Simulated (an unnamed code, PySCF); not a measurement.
Species: C3H6S, net charge 0, singlet state. SMILES: C1CSC1
Coordinates optimised at B3LYP-D3(BJ)/def2-TZVP (unnamed code):
```xyz
10

C      0.0008     1.3184     0.2509
C     -1.1480     0.2936     0.2181
S     -0.0008    -1.0285    -0.3774
C      1.1487     0.2927     0.2156
H      0.0020     1.9898     1.1112
H      0.0000     1.9219    -0.6563
H     -1.9694     0.5086    -0.4615
H     -1.5445     0.0509     1.2035
H      1.9688     0.5071    -0.4659
H      1.5473     0.0497     1.2000
```
Charge 0, spin multiplicity 1.


Property: enthalpy of formation at 298 K (from the atomisation energy, B3LYP-D3(BJ)/def2-TZVP harmonic zero-point and thermal terms from PySCF, and the atoms' enthalpies of formation in the G2/97 table; no spin-orbit terms, and no core term in the frozen-core levels), in kcal/mol. Cores are frozen in the correlated levels unless marked. Open shells are spin-unrestricted. No spin-orbit coupling. Non-relativistic. The coupled-cluster limit lacks core correlation, which all-electron functionals hold. CBS(X,Y): correlation extrapolated as X^-3; Hartree-Fock from the larger set. [CCSD(T)-MP2]/basis is that difference in the basis named.

```tsv
level	program	enthalpy of formation at 298 K (kcal/mol)	minus last row
revPBE/def2-TZVPD	unnamed code	29.0	14.2
r2SCAN/def2-TZVPD	unnamed code	14.3	-0.5
r2SCAN-D4/def2-TZVPD	unnamed code + dftd4	13.3	-1.5
wB97X/def2-TZVPD	unnamed code	15.4	0.6
RI-MP2/aug-cc-pV(Q+d)Z	unnamed code	10.0	-4.8
CCSD(T)/aug-cc-pV(D+d)Z	unnamed code	74.9	60.1
RI-MP2/CBS(aug-cc-pV(T+d)Z,aug-cc-pV(Q+d)Z)+[CCSD(T)-MP2]/aug-cc-pV(T+d)Z	unnamed code	14.8	0.0
```
